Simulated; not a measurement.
Input file for the program: R-CCSD(T)/aug-cc-pVDZ on CHN (SMILES C#N) with ghost functions, monomers drawn apart or pushed together.

Input:
```yaml
crystal:
  periodic: [false, false, false]
  atoms:
    - {symbol: C, position_ang: [0.33629930, 0.29153299, 0.28050844]}
    - {symbol: N, position_ang: [-0.60582657, -0.34621066, 0.13864775]}
    - {symbol: H, position_ang: [1.21049486, 0.88082344, 0.45005079]}
basis:
  gaussian:
    orbitals: aug-cc-pVDZ
    ghost_atoms:
      - {symbol: C, position_ang: [-0.29336823, -0.54076335, 6.19099473]}
      - {symbol: C, position_ang: [0.87472231, 0.28352474, 5.93614430]}
      - {symbol: N, position_ang: [1.79238209, 0.93368036, 5.69647169]}
      - {symbol: H, position_ang: [-1.00510993, -0.00307481, 6.81751814]}
      - {symbol: H, position_ang: [-0.76863692, -0.78873056, 5.24032470]}
      - {symbol: H, position_ang: [-0.00194298, -1.46187238, 6.69583697]}
magnetization: {spin_polarized: false}
correlation: {method: ccsd_t, electrons: outside_noble_gas}
scf: {lower_state_search: off}
```

The head of its log:

```
WARN dft: RAYON_NUM_THREADS=1 ignored (pool sized by the plan → 1); use --threads N
Functional definition: HF
these checks for a lower state are left out or cut short: stability, starts, cluster_reference, orbital_swaps, neighbouring_geometries, increment
integrals: 0.35 GiB planned
1182 factors; integrals over basis functions are off by at most 1.4e-3 eV
mean field: 0.27 GiB planned
mean field evaluation 1: about -2525.6817 eV, gradient 2.8e1 eV
mean field evaluation 2: about -2525.6845 eV, gradient 2.8e1 eV
mean field evaluation 4: about -2527.5809 eV, gradient 2.6e0 eV
mean field evaluation 8: about -2527.6108 eV, gradient 1.3e-4 eV
mean field -2527.61083884 eV, -92.8879850513 hartree, gradient 1.1e-6 eV, S^2 0.000000; 0 other end points of the search recorded, 0 dependent functions left out
2 core orbitals not correlated
reference -2527.61083884 eV, -92.8879850513 hartree; 5, 5 occupied and 144, 144 virtual orbitals, 1182 factors
```

### Question
Predict the final total energy.

### Answer
-93.2027 hartree (reference determinant -92.8880, T1 diagnostic 0.014).
